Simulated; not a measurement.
The multiplicity was assumed; other spin states weren't computed.

B3LYP has the VWN-RPA correlation part, as in Gaussian. 

# FeH18N6 (charge +2), start 2 (charge 2, multiplicity 5)

These are B3LYP-D3(BJ)/def2-TZVP // PBE-D3(BJ)/def2-SVP values and carry that method's errors.

- highest occupied spin orbital = -13.09 eV
- charge on the central atom (Mulliken) = 0.90 e
- total energy = -1602.9241 Ha
- cost = about 8 core-minutes (a rough figure)

Bonds (Å): Fe1–N2 2.268, Fe1–N6 2.261, Fe1–N10 2.267, Fe1–N14 2.267, Fe1–N18 2.261, Fe1–N22 2.268, N2–H3 1.033, N2–H4 1.033, N2–H5 1.033, N6–H7 1.033, N6–H8 1.033, N6–H9 1.033, N10–H11 1.033, N10–H12 1.033, N10–H13 1.033, N14–H15 1.033, N14–H16 1.033, N14–H17 1.033, N18–H19 1.033, N18–H20 1.033, N18–H21 1.033, N22–H23 1.033, N22–H24 1.033, N22–H25 1.033. Angles (°): N2–Fe1–N6 177.5, N2–Fe1–N10 88.5, N2–Fe1–N14 89.9, N2–Fe1–N18 91.6, N2–Fe1–N22 89.7, N6–Fe1–N10 89.3, N6–Fe1–N14 92.3, N6–Fe1–N18 87.2, N6–Fe1–N22 91.6, N10–Fe1–N14 177.8, N10–Fe1–N18 92.3, N10–Fe1–N22 89.9, N14–Fe1–N18 89.3, N14–Fe1–N22 88.5, N18–Fe1–N22 177.5, Fe1–N2–H3 115.6, Fe1–N2–H4 115.3, Fe1–N2–H5 112.8, H3–N2–H4 103.9, H3–N2–H5 104.1, H4–N2–H5 103.7, Fe1–N6–H7 113.2, Fe1–N6–H8 116.4, Fe1–N6–H9 114.1, H7–N6–H8 104.0, H7–N6–H9 103.9, H8–N6–H9 103.9, Fe1–N10–H11 113.2, Fe1–N10–H12 115.8, Fe1–N10–H13 115.4, H11–N10–H12 103.7, H11–N10–H13 103.4, H12–N10–H13 103.9, Fe1–N14–H15 115.4, Fe1–N14–H16 113.2, Fe1–N14–H17 115.8, H15–N14–H16 103.4, H15–N14–H17 103.9, H16–N14–H17 103.7, Fe1–N18–H19 114.1, Fe1–N18–H20 113.2, Fe1–N18–H21 116.4, H19–N18–H20 103.8, H19–N18–H21 103.9, H20–N18–H21 104.0, Fe1–N22–H23 112.8, Fe1–N22–H24 115.6, Fe1–N22–H25 115.3, H23–N22–H24 104.1, H23–N22–H25 103.7, H24–N22–H25 103.9.
Charge +2, spin multiplicity 5.
